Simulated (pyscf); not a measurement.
5 gas-phase steps of one pattern: four-centre exchange on the singlet surface, Cl–H + Ge–Si or Cl–H + Si–Si or F–H + Ge–Si or F–H + Si–Si broken and Cl–Si + Ge–H or Cl–Si + H–Si or F–Si + Ge–H or F–Si + H–Si formed. Structures and frequencies: ωB97X-D3(BJ)/def2-SVP in PySCF. Correlated levels are frozen-core, on RHF or UHF. ΔMP2 is the change of the MP2 total energy from the triple- to the quadruple-zeta basis. Electronic energies in kcal/mol, from the separated reactants; ΔE‡ and ΔE at CCSD(T)/def2-TZVPP + ΔMP2(QZVPP). Rows were drawn at random from the steps of this pattern with a verified saddle, stable references and no exit in the data more than 5 kcal/mol lower.

```tsv
row	step	ΔE	ΔE‡
1	HF (SMILES F) + F–Si:–SiH₃ (SMILES F[Si][SiH3]) [singlet] → F–Si:–F (SMILES F[Si]F) [singlet] + SiH₄ (SMILES [SiH4])	-52.9	6.3
2	H₃Si–SiH₃ (SMILES [SiH3][SiH3]) + HF (SMILES F) → F–SiH₃ (SMILES F[SiH3]) + SiH₄ (SMILES [SiH4])	-29.6	?
3	H₃Si–GeH₃ (SMILES [SiH3][GeH3]) + HF (SMILES F) → F–SiH₃ (SMILES F[SiH3]) + GeH₄ (SMILES [GeH4])	-25.8	39.0
4	H₃Si–SiH₃ (SMILES [SiH3][SiH3]) + HCl (SMILES Cl) → H₃Si–Cl (SMILES [SiH3]Cl) + SiH₄ (SMILES [SiH4])	-21.4	39.1
5	H₃Si–GeH₃ (SMILES [SiH3][GeH3]) + HCl (SMILES Cl) → H₃Si–Cl (SMILES [SiH3]Cl) + GeH₄ (SMILES [GeH4])	-17.6	40.3
```

### Question
From a straight line through the complete rows, estimate the missing barrier and say how far the line can be trusted.

### Answer
Over the 4 complete rows the means are -29.4 (ΔE) and 31.2 (ΔE‡); least squares gives b = 1.02 and a = 61.2 kcal/mol, with residuals of 2.6 kcal/mol (root mean square; largest 4.1, row 3). For row 2: 61.2 + 1.02 × (-29.6) = 31.0 kcal/mol. The computed barrier is 38.9 kcal/mol, 7.9 over the line. The line can't be trusted here: its slope rests almost wholly on row 1, the only one with a silylene (divalent Si) as reactant. The other complete rows start from saturated molecules, and their barriers stay within 39.0 to 40.3 kcal/mol while ΔE goes from -25.8 to -17.6. The small scatter about the line hides this, since one far point draws the line to itself. Each barrier is that of the saddle found. The CCSD(T) − MP2 part came from the unnamed code, without density fitting, on the same reference. The frozen core leaves the outer d or s,p core shells of the metals and heavy elements correlated in the MP2 and CC values, and def2-TZVPP describes them poorly, which can shift differences by a few kcal/mol. Elements up to Kr have no core potential and no relativistic terms here.
